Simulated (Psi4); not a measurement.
# C4H2N2 (fumaronitrile) at M06-2X/6-31G(d) (spherical functions), part 2 of 2

Psi4 1.11.

## 3. The triplet at the same level

The input, job.json:

```json
{
  "schema_name": "qcschema_input",
  "schema_version": 1,
  "molecule": {
    "schema_name": "qcschema_molecule",
    "schema_version": 2,
    "symbols": ["N", "C", "C", "C", "C", "N", "H", "H"],
    "geometry": [2.35142401, -4.65738121, 2.13272601, 1.80257196, -2.71020741, 1.32981917, 1.17831983, -0.29664921, 0.34595216, -1.17839542, 0.29659252, -0.34598996, -1.80260975, 2.71020741, -1.32978138, -2.35123504, 4.65741901, -2.13272601, 2.70693819, 1.05803876, 0.17763426, -2.70703267, -1.05803876, -0.17761536],
    "molecular_charge": 0,
    "molecular_multiplicity": 3,
    "fix_symmetry": "c1"
  },
  "driver": "gradient",
  "model": {
    "method": "m06-2x",
    "basis": "6-31G*"
  },
  "keywords": {
    "reference": "uks",
    "puream": true,
    "e_convergence": 1e-09,
    "d_convergence": 1e-08,
    "scf_type": "pk",
    "dft_radial_points": 99,
    "dft_spherical_points": 590,
    "maxiter": 100,
    "scf_properties": ["MULLIKEN_CHARGES", "LOWDIN_CHARGES", "DIPOLE"]
  }
}
```

Command:

```bash
$ psi4 --qcschema job.json -n 1 --memory 2200MB
```

stdout:

```text
Psi4 1.11 release

gradient() will perform analytic gradient computation.

   => Loading Basis Set <=

    Name: 6-31G*
    Role: ORBITAL
    Keyword: BASIS

         ---------------------------------------------------------
                                   SCF
                              UKS Reference
                        1 Threads,   2098 MiB Core
         ---------------------------------------------------------

  ==> Geometry <==

    Molecular point group: c1
    Full point group: C1

    Geometry (in Bohr), charge = 0, multiplicity = 3:

       Center              X                  Y                   Z               Mass
    ------------   -----------------  -----------------  -----------------  -----------------
         N            2.351408752961    -4.657379275107     2.132725767403    14.003074004430
         C            1.802556702961    -2.710205475107     1.329818927403    12.000000000000
         C            1.178304572961    -0.296647275107     0.345951917403    12.000000000000
         C           -1.178410677039     0.296594454893    -0.345990202597    12.000000000000
         C           -1.802625007039     2.710209344893    -1.329781622597    12.000000000000
         N           -2.351250297039     4.657420944893    -2.132726252597    14.003074004430
         H            2.706922932961     1.058040694893     0.177634017403     1.007825032230
         H           -2.707047927039    -1.058036825107    -0.177615602597     1.007825032230

  Running in c1 symmetry.

  Rotational constants: A =      1.57302  B =      0.05002  C =      0.04848 [cm^-1]
  Rotational constants: A =  47158.05766  B =   1499.50647  C =   1453.29537 [MHz]
  Nuclear repulsion =  163.069810022346928

  Charge       = 0
  Multiplicity = 3
  Electrons    = 40
  Nalpha       = 21
  Nbeta        = 19

  ==> Algorithm <==

  SCF Algorithm Type is PK.
  DIIS enabled.
  MOM disabled.
  Fractional occupation disabled.
  Guess Type is SAD.
  Energy threshold   = 1.00e-09
  Density threshold  = 1.00e-08
  Integral threshold = 1.00e-12

  ==> Primary Basis <==

  Basis Set: 6-31G*
    Blend: 6-31G*
    Number of shells: 40
    Number of basis functions: 88
    Number of Cartesian functions: 94
    Spherical Harmonics?: true
    Max angular momentum: 2

  ==> DFT Potential <==

   => LibXC <=

    Version 7.1.2

   => Composite Functional: M06-2X <=

    Deriv               =              1
    GGA                 =           TRUE
    Meta                =           TRUE

    Exchange Hybrid     =           TRUE
    MP2 Hybrid          =          FALSE

   => Exchange Functionals <=

    1.0000   XC_HYB_MGGA_X_M06_2X

   => Exact (HF) Exchange <=

    0.5400               HF

   => Correlation Functionals <=

    1.0000   XC_MGGA_C_M06_2X

   => LibXC Density Thresholds  <==

    XC_MGGA_C_M06_2X:  1.00E-12
    XC_HYB_MGGA_X_M06_2X:  1.00E-15

   => Molecular Quadrature <=

    Radial Scheme          =       TREUTLER
    Pruning Scheme         =           NONE
    Nuclear Scheme         =       TREUTLER

    Blocking Scheme        =         OCTREE
    BS radius alpha        =              1
    Pruning alpha          =              1
    Radial Points          =             99
    Spherical Points       =            590
    Total Points           =         435439
    Total Blocks           =           3126
    Max Points             =            256
    Max Functions          =             85
    Weights Tolerance      =       1.00E-15

  ==> Integral Setup <==

  Using in-core PK algorithm.
   Calculation information:
      Number of atoms:                   8
      Number of AO shells:              40
      Number of primitives:             98
      Number of atomic orbitals:        94
      Number of basis functions:        88

      Integral cutoff                 1.00e-12
      Number of threads:                 1

  Performing in-core PK
  Using 15338972 doubles for integral storage.
  We computed 278337 shell quartets total.
  Whereas there are 336610 unique shell quartets.

  ==> DiskJK: Disk-Based J/K Matrices <==

    J tasked:                  Yes
    K tasked:                  Yes
    wK tasked:                  No
    Memory [MiB]:              457
    Schwarz Cutoff:          1E-12

  Cached 50.0% of DFT collocation blocks in 1.073 [GiB].

  Minimum eigenvalue in the overlap matrix is 1.2883966326E-03.
  Reciprocal condition number of the overlap matrix is 2.7137731282E-04.
    Using symmetric orthogonalization.

  ==> Pre-Iterations <==

  SCF Guess: Superposition of Atomic Densities via on-the-fly atomic UHF (no occupation information).

   -------------------------
    Irrep   Nso     Nmo
   -------------------------
     A         88      88
   -------------------------
    Total      88      88
   -------------------------

  ==> Iterations <==

                        Total Energy        Delta E     RMS |[F,P]|

   @UKS iter SAD:  -261.93334022624157   -2.61933e+02   0.00000e+00
   @UKS iter   1:  -262.65813218684383   -7.24792e-01   6.38610e-03 ADIIS/DIIS
   @UKS iter   2:  -262.54363511773778    1.14497e-01   8.85994e-03 ADIIS/DIIS
   @UKS iter   3:  -262.81412340041049   -2.70488e-01   1.74718e-03 ADIIS/DIIS
   @UKS iter   4:  -262.82670123137046   -1.25778e-02   3.91435e-04 ADIIS/DIIS
   @UKS iter   5:  -262.82781755579333   -1.11632e-03   2.08382e-04 ADIIS/DIIS
   @UKS iter   6:  -262.82818905577705   -3.71500e-04   6.97377e-05 DIIS
   @UKS iter   7:  -262.82833612668918   -1.47071e-04   2.75024e-05 DIIS
   @UKS iter   8:  -262.82835080590257   -1.46792e-05   1.00789e-05 DIIS
   @UKS iter   9:  -262.82835339113507   -2.58523e-06   3.40999e-06 DIIS
   @UKS iter  10:  -262.82835378888484   -3.97750e-07   1.55444e-06 DIIS
   @UKS iter  11:  -262.82835385351615   -6.46313e-08   1.37739e-06 DIIS
   @UKS iter  12:  -262.82835387274605   -1.92299e-08   6.23060e-07 DIIS
   @UKS iter  13:  -262.82835388020396   -7.45791e-09   2.14432e-07 DIIS
   @UKS iter  14:  -262.82835388080440   -6.00437e-10   7.15599e-08 DIIS
   @UKS iter  15:  -262.82835388083259   -2.81943e-11   1.18089e-08 DIIS
   @UKS iter  16:  -262.82835388083362   -1.02318e-12   4.36251e-09 DIIS
  Energy and wave function converged.

  ==> Post-Iterations <==

   Electrons on quadrature grid:
      Nalpha   =   20.9999999298 ; deviation = -7.018e-08
      Nbeta    =   18.9999998957 ; deviation = -1.043e-07
      Ntotal   =   39.9999998255 ; deviation = -1.745e-07

   @Spin Contamination Metric:   3.023712854E-02
   @S^2 Expected:                2.000000000E+00
   @S^2 Observed:                2.030237129E+00
   @S   Expected:                1.000000000E+00
   @S   Observed:                1.000000000E+00

    Orbital Energies [Eh]
    ---------------------

    Alpha Occupied:

       1A    -14.799399     2A    -14.799395     3A    -10.639204
       4A    -10.638333     5A    -10.614019     6A    -10.613999
       7A     -1.060628     8A     -1.053334     9A     -0.984686
      10A     -0.817569    11A     -0.669679    12A     -0.642028
      13A     -0.546960    14A     -0.527220    15A     -0.477431
      16A     -0.472530    17A     -0.468736    18A     -0.437664
      19A     -0.430833    20A     -0.405577    21A     -0.238093

    Alpha Virtual:

      22A      0.044028    23A      0.054107    24A      0.095862
      25A      0.134770    26A      0.135891    27A      0.172400
      28A      0.203245    29A      0.283804    30A      0.290703
      31A      0.405621    32A      0.441708    33A      0.502023
      34A      0.531820    35A      0.583147    36A      0.600701
      37A      0.623518    38A      0.628703    39A      0.644529
      40A      0.671834    41A      0.696729    42A      0.700700
      43A      0.736510    44A      0.767508    45A      0.836655
      46A      0.849228    47A      0.873121    48A      0.888190
      49A      0.917460    50A      0.921813    51A      0.949005
      52A      1.001504    53A      1.065383    54A      1.130144
      55A      1.230636    56A      1.303433    57A      1.362346
      58A      1.373208    59A      1.478708    60A      1.529754
      61A      1.544282    62A      1.558700    63A      1.586996
      64A      1.621085    65A      1.628925    66A      1.700851
      67A      1.789454    68A      1.858762    69A      1.949689
      70A      1.959088    71A      1.969564    72A      1.980933
      73A      1.994796    74A      2.026863    75A      2.039923
      76A      2.100629    77A      2.269751    78A      2.291476
      79A      2.485168    80A      2.490951    81A      2.789115
      82A      2.802236    83A      2.811171    84A      2.822987
      85A      2.982924    86A      2.987152    87A      3.334002
      88A      3.366049

    Beta Occupied:

       1A    -14.794994     2A    -14.794990     3A    -10.633839
       4A    -10.632947     5A    -10.615629     6A    -10.615609
       7A     -1.042919     8A     -1.037187     9A     -0.946626
      10A     -0.792425    11A     -0.653307    12A     -0.627746
      13A     -0.537680    14A     -0.461142    15A     -0.454150
      16A     -0.453581    17A     -0.429208    18A     -0.427050
      19A     -0.422529

    Beta Virtual:

      20A     -0.187239    21A     -0.021885    22A      0.052043
      23A      0.062732    24A      0.138272    25A      0.147254
      26A      0.180828    27A      0.189298    28A      0.216036
      29A      0.292292    30A      0.300179    31A      0.411559
      32A      0.465862    33A      0.521702    34A      0.545145
      35A      0.579643    36A      0.599258    37A      0.637742
      38A      0.666153    39A      0.666875    40A      0.680145
      41A      0.697822    42A      0.703006    43A      0.743854
      44A      0.779307    45A      0.857940    46A      0.873443
      47A      0.898858    48A      0.902240    49A      0.922283
      50A      0.929647    51A      0.968639    52A      1.021855
      53A      1.076621    54A      1.151536    55A      1.235946
      56A      1.352231    57A      1.369507    58A      1.408374
      59A      1.499297    60A      1.535143    61A      1.549094
      62A      1.567217    63A      1.617072    64A      1.630840
      65A      1.647027    66A      1.711390    67A      1.800285
      68A      1.887823    69A      1.973516    70A      1.982598
      71A      1.982650    72A      1.995546    73A      2.033278
      74A      2.057017    75A      2.072664    76A      2.145166
      77A      2.315239    78A      2.340653    79A      2.520327
      80A      2.542474    81A      2.807919    82A      2.811549
      83A      2.827562    84A      2.831043    85A      3.001838
      86A      3.024707    87A      3.370091    88A      3.393373

    Final Occupation by Irrep:
              A
    DOCC [    19 ]
    SOCC [     2 ]
    NA   [    21 ]
    NB   [    19 ]

  @UKS Final Energy:  -262.82835388083362

   => Energetics <=

    Nuclear Repulsion Energy =            163.0698100223469282
    One-Electron Energy =                -675.7119094360422196
    Two-Electron Energy =                 267.1821091528465217
    DFT Exchange-Correlation Energy =     -17.3683636199848372
    Empirical Dispersion Energy =           0.0000000000000000
    VV10 Nonlocal Energy =                  0.0000000000000000
    Total Energy =                       -262.8283538808336175

  UHF NO Occupations:
  HONO-2 :   19  A 1.9935154
  HONO-1 :   20  A 1.0000000
  HONO-0 :   21  A 1.0000000
  LUNO+0 :   22  A 0.0064846
  LUNO+1 :   23  A 0.0055149
  LUNO+2 :   24  A 0.0007165
  LUNO+3 :   25  A 0.0006845

Computation Completed

Properties will be evaluated at   0.000000,   0.000000,   0.000000 [a0]

Properties computed using the SCF density matrix

 Multipole Moments:

 ------------------------------------------------------------------------------------
     Multipole            Electronic (a.u.)      Nuclear  (a.u.)        Total (a.u.)
 ------------------------------------------------------------------------------------

 L = 1.  Multiply by 2.5417464519 to convert [e a0] to [Debye]
 Dipole X            :         -0.0000121           -0.0000623           -0.0000743
 Dipole Y            :         -0.0000188            0.0000019           -0.0000169
 Dipole Z            :          0.0000083            0.0000091            0.0000175
 Magnitude           :                                                    0.0000782

 ------------------------------------------------------------------------------------
  Mulliken Charges: (a.u.)
   Center  Symbol    Alpha    Beta     Spin     Total
       1     N     3.84930  3.44055  0.40875 -0.28985
       2     C     2.82081  3.01235 -0.19154  0.16685
       3     C     3.47739  2.65284  0.82455 -0.13023
       4     C     3.47740  2.65283  0.82457 -0.13023
       5     C     2.82081  3.01234 -0.19153  0.16684
       6     N     3.84929  3.44056  0.40873 -0.28985
       7     H     0.35250  0.39426 -0.04176  0.25324
       8     H     0.35250  0.39426 -0.04176  0.25324

   Total alpha = 21.00000, Total beta = 19.00000, Total charge = -0.00000

  Lowdin Charges: (a.u.)
   Center  Symbol    Alpha    Beta     Spin     Total
       1     N     3.70903  3.34015  0.36888 -0.04918
       2     C     2.97587  3.05380 -0.07793 -0.02967
       3     C     3.42048  2.68595  0.73452 -0.10643
       4     C     3.42048  2.68595  0.73454 -0.10643
       5     C     2.97587  3.05380 -0.07792 -0.02967
       6     N     3.70902  3.34016  0.36886 -0.04918
       7     H     0.39462  0.42009 -0.02547  0.18528
       8     H     0.39462  0.42010 -0.02547  0.18528

  Total alpha = 21.00000, Total beta = 19.00000, Total charge = -0.00000

	total time  =         78 seconds =       1.30 minutes

         ------------------------------------------------------------
                                   SCF GRAD
         ------------------------------------------------------------

  ==> Geometry <==

    Molecular point group: c1
    Full point group: C1

    Geometry (in Bohr), charge = 0, multiplicity = 3:

       Center              X                  Y                   Z               Mass
    ------------   -----------------  -----------------  -----------------  -----------------
         N            2.351408752961    -4.657379275107     2.132725767403    14.003074004430
         C            1.802556702961    -2.710205475107     1.329818927403    12.000000000000
         C            1.178304572961    -0.296647275107     0.345951917403    12.000000000000
         C           -1.178410677039     0.296594454893    -0.345990202597    12.000000000000
         C           -1.802625007039     2.710209344893    -1.329781622597    12.000000000000
         N           -2.351250297039     4.657420944893    -2.132726252597    14.003074004430
         H            2.706922932961     1.058040694893     0.177634017403     1.007825032230
         H           -2.707047927039    -1.058036825107    -0.177615602597     1.007825032230

  Nuclear repulsion =  163.069810022346928

  ==> Basis Set <==

  Basis Set: 6-31G*
    Blend: 6-31G*
    Number of shells: 40
    Number of basis functions: 88
    Number of Cartesian functions: 94
    Spherical Harmonics?: true
    Max angular momentum: 2

  ==> DirectJKGrad: Integral-Direct SCF Gradients <==

    Gradient:                    1
    J tasked:                  Yes
    K tasked:                  Yes
    wK tasked:                  No
    Integrals threads:           1
    Schwarz Cutoff:          1E-12

  ==> DFT Potential <==

   => LibXC <=

    Version 7.1.2

   => Composite Functional: M06-2X <=

    Deriv               =              1
    GGA                 =           TRUE
    Meta                =           TRUE

    Exchange Hybrid     =           TRUE
    MP2 Hybrid          =          FALSE

   => Exchange Functionals <=

    1.0000   XC_HYB_MGGA_X_M06_2X

   => Exact (HF) Exchange <=

    0.5400               HF

   => Correlation Functionals <=

    1.0000   XC_MGGA_C_M06_2X

   => LibXC Density Thresholds  <==

    XC_MGGA_C_M06_2X:  1.00E-12
    XC_HYB_MGGA_X_M06_2X:  1.00E-15

   => Molecular Quadrature <=

    Radial Scheme          =       TREUTLER
    Pruning Scheme         =           NONE
    Nuclear Scheme         =       TREUTLER

    Blocking Scheme        =         OCTREE
    BS radius alpha        =              1
    Pruning alpha          =              1
    Radial Points          =             99
    Spherical Points       =            590
    Total Points           =         435439
    Total Blocks           =           3126
    Max Points             =            256
    Max Functions          =             85
    Weights Tolerance      =       1.00E-15

  -Total Gradient:
     Atom            X                  Y                   Z
    ------   -----------------  -----------------  -----------------
       1       -0.011634531121     0.046764319041    -0.018968434435
       2        0.015839974875    -0.072932992457     0.029113304342
       3       -0.156593029779     0.063195572588    -0.054413577544
       4        0.156591174274    -0.063203891304     0.054412440893
       5       -0.015842649104     0.072945609098    -0.029114903706
       6        0.011634779077    -0.046773701419     0.018971199566
       7       -0.000488584868     0.001578038694    -0.000659440971
       8        0.000492851854    -0.001572970343     0.000659425116

	total time  =         11 seconds =       0.18 minutes

    Psi4 run time: 0:01:28.56
```

The result, in JSON:

```text
{
 "driver": "gradient",
 "model": {
  "method": "m06-2x",
  "basis": "6-31G*"
 },
 "success": true,
 "return_result": [-0.01163453112054963, 0.04676431904081535, -0.01896843443543511, 0.01583997487500423, -0.07293299245687956, 0.029113304342113358, -0.1565930297792419, 0.06319557258834796, -0.05441357754440129, 0.15659117427410135, -0.06320389130441596, 0.05441244089321, -0.015842649104143174, 0.07294560909849196, -0.029114903705858855, 0.0116347790774073, -0.04677370141882664, 0.01897119956567922, -0.0004885848683058719, 0.0015780386939772822, -0.000659440970705619, 0.0004928518537920257, -0.001572970343303226, 0.0006594251164622911],
 "properties": {
  "calcinfo_nbasis": 88,
  "calcinfo_nmo": 88,
  "calcinfo_nalpha": 21,
  "calcinfo_nbeta": 19,
  "calcinfo_natom": 8,
  "nuclear_repulsion_energy": 163.06981002234693,
  "return_energy": -262.8283538808336,
  "return_gradient": [-0.01163453112054963, 0.04676431904081535, -0.01896843443543511, 0.01583997487500423, -0.07293299245687956, 0.029113304342113358, -0.1565930297792419, 0.06319557258834796, -0.05441357754440129, 0.15659117427410135, -0.06320389130441596, 0.05441244089321, -0.015842649104143174, 0.07294560909849196, -0.029114903705858855, 0.0116347790774073, -0.04677370141882664, 0.01897119956567922, -0.0004885848683058719, 0.0015780386939772822, -0.000659440970705619, 0.0004928518537920257, -0.001572970343303226, 0.0006594251164622911],
  "scf_one_electron_energy": -675.7119094360422,
  "scf_two_electron_energy": 267.1821091528465,
  "scf_xc_energy": -17.368363619984837,
  "scf_dipole_moment": [-7.434957525842556e-05, -1.6909752348803764e-05, 1.7453406193301824e-05],
  "scf_total_energy": -262.8283538808336,
  "scf_total_gradient": [-0.01163453112054963, 0.04676431904081535, -0.01896843443543511, 0.01583997487500423, -0.07293299245687956, 0.029113304342113358, -0.1565930297792419, 0.06319557258834796, -0.05441357754440129, 0.15659117427410135, -0.06320389130441596, 0.05441244089321, -0.015842649104143174, 0.07294560909849196, -0.029114903705858855, 0.0116347790774073, -0.04677370141882664, 0.01897119956567922, -0.0004885848683058719, 0.0015780386939772822, -0.000659440970705619, 0.0004928518537920257, -0.001572970343303226, 0.0006594251164622911],
  "scf_iterations": 16
 }
}
```

Wall time 90 s (1 thread of Intel Xeon Platinum 8259CL at 2.50GHz (Skylake/Cascade Lake), shared host); peak memory 1.5 GiB.

## 4. Summary of results

What follows sums up all 2 parts.

At M06-2X/6-31G* (spherical functions):

| quantity | value |
| --- | --- |
| singlet: total energy | -262.95775 Eh |
| singlet: dipole moment | 0.00 D |
| singlet: HOMO energy | -9.85 eV |
| singlet: LUMO energy | -1.95 eV |
| singlet: HOMO–LUMO gap | 7.90 eV |
| singlet: largest force on an atom | 0.678 eV/Å |
| triplet: total energy | -262.82835 Eh |
| triplet: dipole moment | 0.00 D |
| triplet: HOMO energy (highest over α and β) | -6.48 eV |
| triplet: LUMO energy (lowest over α and β) | -5.10 eV |
| triplet: ⟨S²⟩ | 2.030 |
| triplet: largest force on an atom | 9.123 eV/Å |
| vertical energy of the triplet above the singlet | 3.521 eV |

**Reading.** At this shape the triplet lies 3.52 eV (81 kcal/mol) above the singlet. The largest force (singlet) is 0.68 eV/Å: the shape isn't a stationary point for this species at this level. Mulliken charges (triplet) run from -0.29 on N1 to +0.25 on H7; they depend strongly on the basis.
